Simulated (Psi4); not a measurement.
**SClO2F (sulfuryl chloride fluoride) at wB97M-V/def2-SVP**

What is the vertical singlet–triplet gap of SClO2F (sulfuryl chloride fluoride) at wB97M-V/def2-SVP? 

Program for the calculation: Psi4 1.11.

### 1 The system as given

SClO2F has 5 atoms, charge 0, and is taken as a singlet. SMILES: `O=S(=O)(F)Cl`. Geometry: relaxed at PBE0-D4/def2-TZVP.

Bond lengths: O1–S2 1.410 Å, S2–O3 1.410 Å, S2–F4 1.551 Å, S2–Cl5 1.994 Å. Angles: O1–S2–O3 123.8°, O1–S2–F4 107.1°, O1–S2–Cl5 108.9°, O3–S2–F4 107.1°, O3–S2–Cl5 108.9°, F4–S2–Cl5 97.8°.

### 2 A single-point energy at wB97M-V/def2-SVP

clfo2s.dat reads:

```
memory 2200 MB

molecule mol {
  O
  S 1 R2
  O 2 R3 1 A3
  F 2 R4 3 A4 1 D4
  Cl 2 R5 3 A5 4 D5

  R2 = 1.409829
  R3 = 1.409821
  A3 = 123.81627
  R4 = 1.55103
  A4 = 107.1143
  D4 = -125.23014
  R5 = 1.994499
  A5 = 108.92965
  D5 = -104.79081
  symmetry c1
  no_reorient
  no_com
}

set {
  basis def2-SVP
  reference rks
  puream true
  e_convergence 1e-09
  d_convergence 1e-08
  scf_type pk
  dft_radial_points 99
  dft_spherical_points 590
}

e = energy('wb97m-v')
print_variables()
```

Launch:

```sh
$ psi4 -i clfo2s.dat -o clfo2s.out -n 1
```

clfo2s.out:

```text
[...]
  Running in c1 symmetry.
[...]
  Nuclear repulsion =  344.673644665143115
[...]
  Multiplicity = 1
[...]
  Nalpha       = 29
  Nbeta        = 29
[...]
    Number of basis functions: 78
[...]
   @RKS iter   1: -1107.70182526688200    7.81444e-01   1.15788e-02 DIIS/ADIIS
[...]
   @RKS iter  13: -1108.02695617860604   -2.27374e-13   6.99157e-09 DIIS
[...]
    Orbital Energies [Eh]
    ---------------------
    Doubly Occupied:
       1A   -101.903160     2A    -89.491888     3A    -24.992622
       4A    -19.395144     5A    -19.395126     6A     -9.706724
       7A     -8.411553     8A     -7.419218     9A     -7.408764
      10A     -7.408439    11A     -6.328018    12A     -6.326308
      13A     -6.324384    14A     -1.442482    15A     -1.290449
      16A     -1.205223    17A     -1.034782    18A     -0.815398
      19A     -0.719597    20A     -0.675546    21A     -0.663220
      22A     -0.601221    23A     -0.588312    24A     -0.537798
      25A     -0.518898    26A     -0.499853    27A     -0.471920
      28A     -0.470422    29A     -0.447601
[...]
  @RKS Final Energy: -1108.02695617860604
   => Energetics <=
    Nuclear Repulsion Energy =            344.6736446651431152
    One-Electron Energy =               -2213.5752263040376420
    Two-Electron Energy =                 822.6793697321566015
    DFT Exchange-Correlation Energy =     -62.0413466955840462
    Empirical Dispersion Energy =           0.0000000000000000
    VV10 Nonlocal Energy =                  0.2366024237159574
    Total Energy =                      -1108.0269561786060422
[...]
 Multipole Moments:
 ------------------------------------------------------------------------------------
     Multipole            Electronic (a.u.)      Nuclear  (a.u.)        Total (a.u.)
 ------------------------------------------------------------------------------------
 L = 1.  Multiply by 2.5417464519 to convert [e a0] to [Debye]
 Dipole X            :          0.0292629           -0.2446547           -0.2153918
 Dipole Y            :          1.8197569           -1.3052669            0.5144900
 Dipole Z            :          0.9713436           -0.6967051            0.2746385
 Magnitude           :                                                    0.6217072
[...]
```

It took 2 min on 1 thread of Intel Xeon at 2.50GHz (Skylake/Cascade Lake), shared host; peak memory 1.6 GiB.

### 3 The triplet, same level

job.json reads:

```json
{
 "schema_name": "qcschema_input",
 "schema_version": 1,
 "molecule": {
  "schema_name": "qcschema_molecule",
  "schema_version": 2,
  "symbols": ["O", "S", "O", "F", "Cl"],
  "geometry": [-0.23345677, -0.30743954, 2.84027726, 0.18936945, -0.27427485, 0.21006196, 2.18830285, -1.56646957, -0.98673939, -2.29543143, -1.15038968, -1.07410143, 0.15119699, 3.29859254, -0.98949839],
  "molecular_charge": 0,
  "molecular_multiplicity": 3,
  "fix_symmetry": "c1",
  "fix_com": true,
  "fix_orientation": true
 },
 "driver": "energy",
 "model": {
  "method": "wb97m-v",
  "basis": "def2-SVP"
 },
 "keywords": {
  "reference": "uks",
  "puream": true,
  "e_convergence": 1e-09,
  "d_convergence": 1e-08,
  "scf_type": "pk",
  "dft_radial_points": 99,
  "dft_spherical_points": 590,
  "maxiter": 100
 }
}
```

Launch:

```sh
$ psi4 --qcschema job.json -n 1 --memory 2200MB
```

stdout:

```text
[...]
  Running in c1 symmetry.
[...]
  Nuclear repulsion =  344.673644086620698
[...]
  Multiplicity = 3
[...]
  Nalpha       = 30
  Nbeta        = 28
[...]
    Number of basis functions: 78
[...]
   @UKS iter   1: -1107.52601705428106    9.57252e-01   1.05972e-02 ADIIS/DIIS
[...]
   @UKS iter  21: -1107.80146019678773   -4.09273e-12   5.47660e-09 DIIS
[...]
   @S^2 Observed:                2.007634520E+00
[...]
    Orbital Energies [Eh]
    ---------------------
    Alpha Occupied:
       1A   -101.922301     2A    -89.395026     3A    -24.955135
       4A    -19.397731     5A    -19.397705     6A     -9.725247
       7A     -8.332563     8A     -7.440879     9A     -7.433102
      10A     -7.424847    11A     -6.246911    12A     -6.245458
      13A     -6.244905    14A     -1.412858    15A     -1.281688
      16A     -1.206511    17A     -1.051843    18A     -0.804530
      19A     -0.713225    20A     -0.671530    21A     -0.649285
      22A     -0.586988    23A     -0.582778    24A     -0.547353
      25A     -0.535541    26A     -0.526755    27A     -0.486304
      28A     -0.485765    29A     -0.470653    30A     -0.225888
    Alpha Virtual:
[...]
  @UKS Final Energy: -1107.80146019678773
   => Energetics <=
    Nuclear Repulsion Energy =            344.6736440866206976
    One-Electron Energy =               -2214.4817603094452352
    Two-Electron Energy =                 823.8645243616518883
    DFT Exchange-Correlation Energy =     -62.0944465038911773
    Empirical Dispersion Energy =           0.0000000000000000
    VV10 Nonlocal Energy =                  0.2365781682760899
    Total Energy =                      -1107.8014601967877297
[...]
 Multipole Moments:
 ------------------------------------------------------------------------------------
     Multipole            Electronic (a.u.)      Nuclear  (a.u.)        Total (a.u.)
 ------------------------------------------------------------------------------------
 L = 1.  Multiply by 2.5417464519 to convert [e a0] to [Debye]
 Dipole X            :         -0.6847326            0.5801458           -0.1045868
 Dipole Y            :        -25.7002710           26.3428956            0.6426245
 Dipole Z            :          8.0215034           -8.2990912           -0.2775878
 Magnitude           :                                                    0.7077850
[...]
```

The result, in JSON:

```text
{
 "driver": "energy",
 "model": {
  "method": "wb97m-v",
  "basis": "def2-SVP"
 },
 "success": true,
 "return_result": -1107.8014601967877,
 "properties": {
  "calcinfo_nbasis": 78,
  "calcinfo_nmo": 78,
  "calcinfo_nalpha": 30,
  "calcinfo_nbeta": 28,
  "calcinfo_natom": 5,
  "nuclear_repulsion_energy": 344.6736440866207,
  "return_energy": -1107.8014601967877,
  "scf_one_electron_energy": -2214.4817603094452,
  "scf_two_electron_energy": 823.8645243616519,
  "scf_vv10_energy": 0.23657816827608988,
  "scf_xc_energy": -62.09444650389118,
  "scf_dipole_moment": [-0.10458680801176623, 0.6426245302637739, -0.27758777147922586],
  "scf_total_energy": -1107.8014601967877,
  "scf_iterations": 21
 }
}
```

Run time: 3.5 min. Hardware: 1 thread of Intel Xeon at 2.50GHz (Skylake/Cascade Lake), shared host; peak memory 1.6 GiB.

### 4 Summary of results

At wB97M-V/def2-SVP:

| quantity | value |
| --- | --- |
| singlet: total energy | -1108.02696 Eh |
| singlet: dipole moment | 1.58 D |
| singlet: HOMO energy | -12.18 eV |
| singlet: LUMO energy | 0.57 eV |
| singlet: HOMO–LUMO gap | 12.75 eV |
| triplet: total energy | -1107.80146 Eh |
| triplet: dipole moment | 1.80 D |
| triplet: HOMO energy (highest over α and β) | -6.15 eV |
| triplet: LUMO energy (lowest over α and β) | -5.61 eV |
| triplet: ⟨S²⟩ | 2.008 |
| vertical energy of the triplet above the singlet | 6.136 eV |

At this shape the triplet lies 6.14 eV (592 kJ/mol) above the singlet.
